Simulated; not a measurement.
Input file:

```yaml
crystal:
  periodic: [false, false, false]
  atoms:
    - {symbol: C, position_ang: [0.000000, 0.000000, 0.000000]}
    - {symbol: P, position_ang: [0.000000, 0.000000, 2.487000]}
basis:
  gaussian: {orbitals: 6-31G, point_charges: [{charge: 1.00, position_ang: [4.675, 0.716, -0.630]}]}
magnetization: {spin_polarized: false, initial_magnetization: 1}
hamiltonian: {xc: {name: PBE}}
correlation: {method: ccsd_t, electrons: all}
accuracy: high
```

```sh
$ dft run in.yaml --threads 1 --pin off --events-out ev --progress --plain --max-ram 2393MiB
```

The program prints:

```
449 factors; integrals over basis functions are off by at most 3.1e-9 eV
mean field evaluation 1: about -10305.6102 eV, gradient 4.0e1 eV
mean field evaluation 2: about -10305.6081 eV, gradient 4.0e1 eV
mean field evaluation 4: about -10258.8948 eV, gradient 9.4e1 eV
mean field evaluation 8: about -10310.6268 eV, gradient 2.4e-1 eV
mean field evaluation 16: about -10310.6309 eV, gradient 3.6e-8 eV
mean field evaluation 32: about -10303.3489 eV, gradient 1.7e1 eV
mean field evaluation 64: about -10307.5172 eV, gradient 1.3e0 eV
mean field evaluation 96: about -10310.6109 eV, gradient 8.9e-2 eV
mean field evaluation 128: about -10309.3659 eV, gradient 2.8e0 eV
mean field -10310.63093052 eV, -378.9086978999 hartree, gradient 3.6e-8 eV, S^2 0.750000; 10 other end points of the search recorded, 0 dependent functions left out
mean field evaluation 160: about -10291.5364 eV, gradient 3.2e0 eV
...
cycle  44  -6.95952609 eV  change    2.0e-7 eV  update   4.5e-8
cycle  45  -6.95952604 eV  change    4.5e-8 eV  update   2.0e-8
cycle  46  -6.95952601 eV  change    2.9e-8 eV  update   1.0e-8
cycle  47  -6.95952602 eV  change   -2.7e-9 eV  update   6.4e-9
cycle  48  -6.95952603 eV  change   -1.3e-8 eV  update   4.5e-9
cycle  49  -6.95952604 eV  change   -9.4e-9 eV  update   3.1e-9
cycle  50  -6.95952606 eV  change   -1.6e-8 eV  update   2.4e-9
cycle  51  -6.95952606 eV  change   -4.1e-9 eV  update   1.7e-9
cycle  52  -6.95952607 eV  change   -1.0e-8 eV  update   1.2e-9
cycle  53  -6.95952607 eV  change   -1.0e-9 eV  update  7.8e-10
perturbative correction -0.70997817 eV, -0.0260912164 hartree
WARN: the results are in doubt because among natural orbitals full CI differs from the method by +0.085 eV
Total energy: -10298.46469399 eV, -378.4615969542 hartree
In doubt: among natural orbitals full CI differs from the method by +0.085 eV
```

Ran on 1 thread of AMD EPYC 9B14, shared host: 3.6 s wall, 0.18 GiB peak host memory.
